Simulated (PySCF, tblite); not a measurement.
# C₃H₄O₂: changes of charge, part 3 of 3

tblite 0.8.0 and PySCF 2.14.0. Atoms count from 0. Earlier steps stand in the parts before.

## (17) Changes of charge: wB97X-D3(BJ)/ma-def2-TZVP

This step combines the energies above: geometries from PBE0-D3(BJ)/ma-def2-SVP, zero-point and thermal terms from PBE0-D3(BJ)/ma-def2-SVP.

The job: settings as JSON, then the geometry in Å.

```
{"job": {"kind": "rx", "dirs": [1, -1], "geom": {"xc": "PBE0", "basis": "ma-def2-SVP", "d3": "d3bj", "grid": 1}, "hess": 1, "level": {"xc": "wB97X", "basis": "ma-def2-TZVP", "d3": "d3bj", "solvents": ["N,N-dimethylformamide"]}}, "charge": 0, "multiplicity": 1}
C     -1.449447    -0.489220    -0.427689
C     -0.354986    -0.419378     0.333890
C      0.787148     0.439298    -0.057400
O      0.859841     1.104198    -1.061415
O      1.770116     0.401475     0.855814
H     -2.298399    -1.116286    -0.147304
H     -1.513761     0.089074    -1.353835
H     -0.256021    -0.979851     1.266430
H      2.478499     0.982454     0.540532
```

Output (the driver's rows laid out field by field):

```text
ionisation and electron attachment, wB97X-D3(BJ)/ma-def2-TZVP // PBE0-D3(BJ)/ma-def2-SVP

row 1
  change                  oxidation
  charge                  1
  multiplicity            2
  vertical_s2             0.778

row 2
  change                  reduction
  charge                  -1
  multiplicity            2
  vertical_ev             -0.4288
  vertical_s2             0.758
  formula                 C3H4O2
  smiles                  [CH2]/C=C(\[O-])O
  kept                    yes
  pieces                  1
  point_group             Cs
  adiabatic_electronic_ev -0.029
  adiabatic_ev            0.09
  free_energy_ev          0.111
  s2                      0.762
  bonds_moved             1 2 1.482 1.408; 0 1 1.335 1.405; 2 4 1.342 1.409; 2 3 1.206 1.249
  spin_on                 0 C 0.602; 2 C 0.195; 3 O 0.139
  charge_moved            0 C -0.278; 3 O -0.183; 2 C -0.118; 1 C -0.116
  vertical_back_ev        0.408
  relaxation_parent_ev    0.437
  relaxation_ion_ev       0.3999
  reorganisation_ev       0.8369
  solution                solvent N,N-dimethylformamide, absolute_potential_v 2.3992, solvation_parent_kj -28.1, solvation_ion_kj -248.88
```

Run time: 24 min. Hardware: 1 thread of Intel Xeon Platinum 8259CL at 2.50GHz, shared host; peak memory 0.74 GiB.

Warnings kept with the result: an SCF of a piece did not converge or was refused.

Energy taken up on oxidation, or given off on reduction (eV; adiabatic with zero-point energy):

```
                    change            product  vertical  adiabatic  free energy  reorganisation  ⟨S²⟩
reduction (multiplicity 2)  [CH2]/C=C(\[O-])O     -0.43       0.09         0.11            0.84  0.76
```

On reduction to multiplicity 2 charge changes most on C0 (-0.28 e), O3 (-0.18 e), C2 (-0.12 e); the spin sits on C0 (0.60), C2 (0.20), O3 (0.14); the bond C1–C2 goes from 1.482 to 1.408 Å; the absolute potential is 2.40 V in N,N-dimethylformamide.

## (18) Single point (C3H4O2+ (doublet)): wB97X-D3(BJ)/def2-SV(P)

Geometry: PBE0-D3(BJ)/ma-def2-SVP, that of another charge or spin state.

The job: settings as JSON, then the geometry in Å.

```
{"job": {"kind": "sp", "xc": "wB97X", "basis": "def2-SV(P)", "d3": "d3bj", "grid": 2}, "charge": 1, "multiplicity": 2}
C     -1.449447    -0.489220    -0.427689
C     -0.354986    -0.419378     0.333890
C      0.787148     0.439298    -0.057400
O      0.859841     1.104198    -1.061415
O      1.770116     0.401475     0.855814
H     -2.298399    -1.116286    -0.147304
H     -1.513761     0.089074    -1.353835
H     -0.256021    -0.979851     1.266430
H      2.478499     0.982454     0.540532
```

Output:

```text
coarse grid: 7912 points
cycle   1  E = -266.3339363478  dE =  1.374e+00  |g| = 7.197e-01  |ddm| = 2.192e+00
cycle   2  E = -265.8405985267  dE =  4.933e-01  |g| = 1.297e+00  |ddm| = 1.664e+00
cycle   3  E = -266.5374686130  dE = -6.969e-01  |g| = 2.921e-01  |ddm| = 1.321e+00
cycle   4  E = -266.5729558604  dE = -3.549e-02  |g| = 9.289e-02  |ddm| = 2.504e-01
cycle   5  E = -266.5776819731  dE = -4.726e-03  |g| = 3.696e-02  |ddm| = 1.154e-01
cycle   6  E = -266.5787777781  dE = -1.096e-03  |g| = 1.367e-02  |ddm| = 4.383e-02
cycle   7  E = -266.5792888412  dE = -5.111e-04  |g| = 1.193e-02  |ddm| = 3.319e-02
cycle   8  E = -266.5797429073  dE = -4.541e-04  |g| = 9.279e-03  |ddm| = 3.684e-02
cycle   9  E = -266.5802742186  dE = -5.313e-04  |g| = 6.820e-03  |ddm| = 5.590e-02
cycle  10  E = -266.5806426306  dE = -3.684e-04  |g| = 4.457e-03  |ddm| = 6.363e-02
cycle  11  E = -266.5807348033  dE = -9.217e-05  |g| = 1.930e-03  |ddm| = 3.483e-02
cycle  12  E = -266.5807562163  dE = -2.141e-05  |g| = 1.342e-03  |ddm| = 1.168e-02
cycle  13  E = -266.5807686006  dE = -1.238e-05  |g| = 1.271e-03  |ddm| = 5.406e-03
cycle  14  E = -266.5807784243  dE = -9.824e-06  |g| = 1.315e-03  |ddm| = 5.992e-03
final grid: 77528 points
cycle  15  E = -266.6322036467  dE = -2.608e-05  |g| = 4.211e-03  |ddm| = 1.313e-02
cycle  16  E = -266.6322128853  dE = -9.239e-06  |g| = 5.200e-03  |ddm| = 8.153e-03
cycle  17  E = -266.6322264525  dE = -1.357e-05  |g| = 1.369e-03  |ddm| = 4.233e-03
cycle  18  E = -266.6322333511  dE = -6.899e-06  |g| = 1.369e-03  |ddm| = 2.837e-03
cycle  19  E = -266.6322392628  dE = -5.912e-06  |g| = 1.360e-03  |ddm| = 2.412e-03
cycle  20  E = -266.6322237730  dE =  1.549e-05  |g| = 1.339e-03  |ddm| = 6.347e-03
cycle  21  E = -266.6319615418  dE =  2.622e-04  |g| = 6.607e-03  |ddm| = 1.171e-01
cycle  22  E = -266.6319627025  dE = -1.161e-06  |g| = 6.575e-03  |ddm| = 5.659e-04
cycle  23  E = -266.6319712860  dE = -8.584e-06  |g| = 7.146e-03  |ddm| = 7.513e-03
cycle  24  E = -266.6320186862  dE = -4.740e-05  |g| = 1.434e-03  |ddm| = 1.534e-02
cycle  25  E = -266.6316885107  dE =  3.302e-04  |g| = 1.728e-02  |ddm| = 1.485e-01
cycle  26  E = -266.6317363016  dE = -4.779e-05  |g| = 1.538e-02  |ddm| = 2.386e-02
cycle  27  E = -266.6317398397  dE = -3.538e-06  |g| = 1.521e-02  |ddm| = 1.312e-03
cycle  28  E = -266.6318532239  dE = -1.134e-04  |g| = 8.712e-03  |ddm| = 3.492e-02
cycle  29  E = -266.6319393636  dE = -8.614e-05  |g| = 9.081e-04  |ddm| = 3.919e-02
cycle  30  E = -266.6318365766  dE =  1.028e-04  |g| = 5.804e-03  |ddm| = 8.940e-02
cycle  31  E = -266.6318324619  dE =  4.115e-06  |g| = 4.442e-03  |ddm| = 2.878e-02
cycle  32  E = -266.6318396229  dE = -7.161e-06  |g| = 6.897e-04  |ddm| = 1.784e-02
cycle  33  E = -266.6318385995  dE =  1.023e-06  |g| = 2.004e-04  |ddm| = 1.603e-02
cycle  34  E = -266.6318386181  dE = -1.856e-08  |g| = 1.324e-04  |ddm| = 1.494e-03
cycle  35  E = -266.6318386352  dE = -1.717e-08  |g| = 2.625e-05  |ddm| = 1.981e-03
cycle  36  E = -266.6318386441  dE = -8.886e-09  |g| = 5.500e-05  |ddm| = 5.429e-04
converged SCF energy = -266.6318386441
```

Wall time 18 s (1 thread of Intel Xeon Platinum 8259CL at 2.50GHz, shared host); peak memory 0.45 GiB.

Energy -266.631839 Eh. This run belongs to a set with a faulty input, which the set's summary names.

## (19) Single point (C3H4O2− (doublet)): wB97X-D3(BJ)/def2-SV(P)

Geometry: PBE0-D3(BJ)/ma-def2-SVP, that of another charge or spin state.

The job, as its differences from that of step 18:

```diff
@@ -1,2 +1,2 @@
-{"job": {"kind": "sp", "xc": "wB97X", "basis": "def2-SV(P)", "d3": "d3bj", "grid": 2}, "charge": 1, "multiplicity": 2}
+{"job": {"kind": "sp", "xc": "wB97X", "basis": "def2-SV(P)", "d3": "d3bj", "grid": 2}, "charge": -1, "multiplicity": 2}
 C     -1.449447    -0.489220    -0.427689
```

Output:

```text
coarse grid: 7912 points
cycle   1  E = -266.7630290022  dE =  9.447e-01  |g| = 6.560e-01  |ddm| = 2.301e+00
cycle   2  E = -266.7710424767  dE = -8.013e-03  |g| = 6.939e-01  |ddm| = 1.365e+00
cycle   3  E = -266.9387389894  dE = -1.677e-01  |g| = 8.318e-02  |ddm| = 7.104e-01
cycle   4  E = -266.9415152904  dE = -2.776e-03  |g| = 3.062e-02  |ddm| = 9.385e-02
cycle   5  E = -266.9419910072  dE = -4.757e-04  |g| = 8.625e-03  |ddm| = 3.796e-02
cycle   6  E = -266.9420671705  dE = -7.616e-05  |g| = 3.807e-03  |ddm| = 1.589e-02
cycle   7  E = -266.9420978480  dE = -3.068e-05  |g| = 2.007e-03  |ddm| = 1.183e-02
cycle   8  E = -266.9421081979  dE = -1.035e-05  |g| = 7.678e-04  |ddm| = 8.407e-03
cycle   9  E = -266.9421095065  dE = -1.309e-06  |g| = 3.176e-04  |ddm| = 2.847e-03
final grid: 77528 points
cycle  10  E = -266.9938789312  dE = -1.573e-05  |g| = 3.905e-03  |ddm| = 1.227e-02
cycle  11  E = -266.9938787993  dE =  1.319e-07  |g| = 4.224e-03  |ddm| = 6.933e-03
cycle  12  E = -266.9938851531  dE = -6.354e-06  |g| = 3.219e-04  |ddm| = 3.579e-03
cycle  13  E = -266.9938852436  dE = -9.042e-08  |g| = 2.241e-04  |ddm| = 5.533e-04
cycle  14  E = -266.9938853122  dE = -6.862e-08  |g| = 7.861e-05  |ddm| = 5.521e-04
cycle  15  E = -266.9938853389  dE = -2.675e-08  |g| = 3.694e-05  |ddm| = 4.982e-04
cycle  16  E = -266.9938853434  dE = -4.527e-09  |g| = 1.267e-05  |ddm| = 2.205e-04
converged SCF energy = -266.9938853434
```

It took 7.5 s on 1 thread of Intel Xeon Platinum 8259CL at 2.50GHz, shared host; peak memory 0.46 GiB.

Energy -266.993885 Eh. This run belongs to a set with a faulty input, which the set's summary names.

## (20) Single point (C3H4O2): wB97X-D3(BJ)/def2-SV(P)

Geometry: PBE0-D3(BJ)/ma-def2-SVP, that of another charge or spin state.

The job: settings as JSON, then the geometry in Å.

```
{"job": {"kind": "sp", "xc": "wB97X", "basis": "def2-SV(P)", "d3": "d3bj", "grid": 2}, "charge": 0, "multiplicity": 1}
C     -1.446442    -0.651755    -0.432163
C     -0.316257    -0.351517     0.346594
C      0.752216     0.468272    -0.064104
O      0.923602     1.073618    -1.143553
O      1.770430     0.614711     0.898070
H     -2.240920    -1.297885    -0.047838
H     -1.551470    -0.247482    -1.442574
H     -0.232683    -0.771563     1.355050
H      2.390839     1.192562     0.437653
```

Output:

```text
coarse grid: 7912 points
cycle   1  E = -266.7657621995  dE =  7.365e-01  |g| = 9.571e-01  |ddm| = 3.081e+00
cycle   2  E = -266.6652970941  dE =  1.005e-01  |g| = 1.272e+00  |ddm| = 2.141e+00
cycle   3  E = -266.9573799770  dE = -2.921e-01  |g| = 1.455e-01  |ddm| = 1.267e+00
cycle   4  E = -266.9608864804  dE = -3.507e-03  |g| = 6.553e-02  |ddm| = 1.608e-01
cycle   5  E = -266.9617598013  dE = -8.733e-04  |g| = 9.142e-03  |ddm| = 6.256e-02
cycle   6  E = -266.9617992784  dE = -3.948e-05  |g| = 3.902e-03  |ddm| = 2.122e-02
cycle   7  E = -266.9618050433  dE = -5.765e-06  |g| = 1.726e-03  |ddm| = 9.088e-03
final grid: 77528 points
cycle   8  E = -267.0131972138  dE = -1.488e-05  |g| = 6.890e-03  |ddm| = 1.865e-02
cycle   9  E = -267.0131938910  dE =  3.323e-06  |g| = 8.378e-03  |ddm| = 1.085e-02
cycle  10  E = -267.0132065023  dE = -1.261e-05  |g| = 6.968e-04  |ddm| = 6.692e-03
cycle  11  E = -267.0132065947  dE = -9.246e-08  |g| = 2.817e-04  |ddm| = 6.919e-04
cycle  12  E = -267.0132066195  dE = -2.480e-08  |g| = 6.989e-05  |ddm| = 6.232e-04
cycle  13  E = -267.0132066217  dE = -2.208e-09  |g| = 2.535e-05  |ddm| = 1.303e-04
converged SCF energy = -267.0132066217
```

It took 4.4 s on 1 thread of Intel Xeon Platinum 8259CL at 2.50GHz, shared host; peak memory 0.46 GiB.

Energy -267.013207 Eh. This run belongs to a set with a faulty input, which the set's summary names.

## (21) Single point (C₃H₄O₂− (doublet), [CH2]/C=C(\[O-])O): wB97X-D3(BJ)/def2-SV(P)

Geometry: PBE0-D3(BJ)/ma-def2-SVP.

The job, as its differences from that of step 20:

```diff
@@ -1,2 +1,2 @@
-{"job": {"kind": "sp", "xc": "wB97X", "basis": "def2-SV(P)", "d3": "d3bj", "grid": 2}, "charge": 0, "multiplicity": 1}
+{"job": {"kind": "sp", "xc": "wB97X", "basis": "def2-SV(P)", "d3": "d3bj", "grid": 2}, "charge": -1, "multiplicity": 2}
 C     -1.446442    -0.651755    -0.432163
```

Output:

```text
final grid: 77528 points
cycle   1  E = -266.9994651144  dE = -2.180e-02  |g| = 1.423e-01  |ddm| = 4.715e-01
cycle   2  E = -267.0057928446  dE = -6.328e-03  |g| = 9.449e-02  |ddm| = 2.370e-01
cycle   3  E = -267.0104845654  dE = -4.692e-03  |g| = 1.550e-02  |ddm| = 9.650e-02
cycle   4  E = -267.0106505863  dE = -1.660e-04  |g| = 6.262e-03  |ddm| = 1.886e-02
cycle   5  E = -267.0107754058  dE = -1.248e-04  |g| = 2.709e-03  |ddm| = 2.346e-02
cycle   6  E = -267.0107917680  dE = -1.636e-05  |g| = 1.698e-03  |ddm| = 7.532e-03
cycle   7  E = -267.0107971555  dE = -5.388e-06  |g| = 6.142e-04  |ddm| = 5.592e-03
cycle   8  E = -267.0107977064  dE = -5.508e-07  |g| = 2.862e-04  |ddm| = 1.698e-03
cycle   9  E = -267.0107978539  dE = -1.476e-07  |g| = 1.070e-04  |ddm| = 8.185e-04
cycle  10  E = -267.0107978946  dE = -4.070e-08  |g| = 5.167e-05  |ddm| = 5.077e-04
cycle  11  E = -267.0107979031  dE = -8.459e-09  |g| = 2.531e-05  |ddm| = 2.310e-04
converged SCF energy = -267.0107979031
```

Wall time 10 s (1 thread of Intel Xeon Platinum 8259CL at 2.50GHz, shared host); peak memory 0.46 GiB.

Energy -267.010798 Eh. This run belongs to a set with a faulty input, which the set's summary names.

## (22) Changes of charge: wB97X-D3(BJ)/ma-def2-TZVP

This step combines the energies above: geometries from PBE0-D3(BJ)/ma-def2-SVP, zero-point and thermal terms from PBE0-D3(BJ)/ma-def2-SVP.

The job: settings as JSON, then the geometry in Å.

```
{"job": {"kind": "rx", "dirs": [1, -1], "geom": {"xc": "PBE0", "basis": "ma-def2-SVP", "d3": "d3bj", "grid": 1}, "hess": 1, "level": {"xc": "wB97X", "basis": "ma-def2-TZVP", "d3": "d3bj", "basis_products": "def2-SV(P)"}}, "charge": 0, "multiplicity": 1}
C     -1.449447    -0.489220    -0.427689
C     -0.354986    -0.419378     0.333890
C      0.787148     0.439298    -0.057400
O      0.859841     1.104198    -1.061415
O      1.770116     0.401475     0.855814
H     -2.298399    -1.116286    -0.147304
H     -1.513761     0.089074    -1.353835
H     -0.256021    -0.979851     1.266430
H      2.478499     0.982454     0.540532
```

Output (the driver's rows laid out field by field):

```text
ionisation and electron attachment, wB97X-D3(BJ)/ma-def2-TZVP // PBE0-D3(BJ)/ma-def2-SVP

row 1
  change                  oxidation
  charge                  1
  multiplicity            2
  vertical_ev             19.6539
  vertical_s2             0.776

row 2
  change                  reduction
  charge                  -1
  multiplicity            2
  vertical_ev             -9.8021
  vertical_s2             0.759
  formula                 C3H4O2
  smiles                  [CH2]/C=C(\[O-])O
  kept                    yes
  pieces                  1
  point_group             Cs
  adiabatic_electronic_ev -9.3419
  adiabatic_ev            -9.2229
  free_energy_ev          -9.202
  s2                      0.763
  bonds_moved             1 2 1.482 1.408; 0 1 1.335 1.405; 2 4 1.342 1.409; 2 3 1.206 1.249
  spin_on                 0 C 0.619; 2 C 0.177; 3 O 0.152
  charge_moved            0 C -0.22; 3 O -0.151; 2 C -0.145; 1 C -0.106
  vertical_back_ev        -0.0655
  relaxation_parent_ev    9.2764
  relaxation_ion_ev       0.4602
  reorganisation_ev       9.7366
```

Run time: 56 s. Hardware: 1 thread of Intel Xeon Platinum 8259CL at 2.50GHz, shared host; peak memory 0.46 GiB.

What is wrong: the input is at fault (the products take a smaller basis than the parent), so its values are no properties of the molecule.

## (23) Summary of results

The summary covers parts 1 to 3.

| quantity | value |
| --- | --- |
| strongest single infrared mode (GFN2-xTB) | 1767 cm⁻¹, 386 km/mol |
| zero-point energy (GFN2-xTB) | 40.5 kcal/mol |
| rotational constants (main isotopes) | 11.18, 4.25, 3.08 GHz |
| electron affinity (wB97X-D3(BJ)/ma-def2-TZVP) | vertical -0.43 eV, adiabatic 0.09 eV (unbound at the start geometry) |
| runs | 1 failed, 1 ended on unsound input |

All 21 modes are real, so the xTB geometry is a minimum. The strongest single mode, at 1767 cm⁻¹, moves mainly C2 and O3. GFN2-xTB is a fitted tight-binding method: band positions and strengths are rough. Its intensities can rank the bands wrongly. Over 3 steps the energy fell by 0.026 eV; of the close pairs, C0–H5 changed most, 1.076 to 1.092 Å (PBE0/ma-def2-SVP). At wB97X-D3(BJ)/ma-def2-TZVP, relaxation with the zero-point term after reduction moves the energy given off from -0.43 eV (vertical) to 0.09 eV (adiabatic, with zero-point energy).
